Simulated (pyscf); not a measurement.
Single points on ωB97X-D3(BJ)/def2-SVP structures (PySCF, gas phase).

### Question
Estimate the classical barrier height and the reaction energy of H₂N–GaH–OH (SMILES [NH2][GaH][OH]) + H₂ (SMILES [H][H]) → H₂N–GaH₂ (SMILES [NH2][GaH2]) + H₂O (SMILES O) at ωB97M-D3(BJ)/def2-TZVP. The step runs on the singlet surface, breaks Ga–O, H–H and forms Ga–H, H–O; take the separated reactants as zero.

### Answer
ΔE‡ = 1.10 eV, ΔE = +0.40 eV. Zero-point energy shifts the barrier by +0.10 eV. It is a four-centre exchange, with an imaginary mode of 1312i cm⁻¹. On the product side the descent ends in an adduct with a Ga–O contact, 0.45 eV under the separated species and 1.08 eV under the saddle at ωB97X-D3(BJ)/def2-TZVP. What is counted as broken (Ga–O) persists as a longer contact in the product adduct; parting that adduct is a step of its own. At the saddle there is also a short Ga–H contact that neither side keeps. One saddle was located; it need not be the lowest between these sides. Elements up to Kr have no core potential and no relativistic terms here.
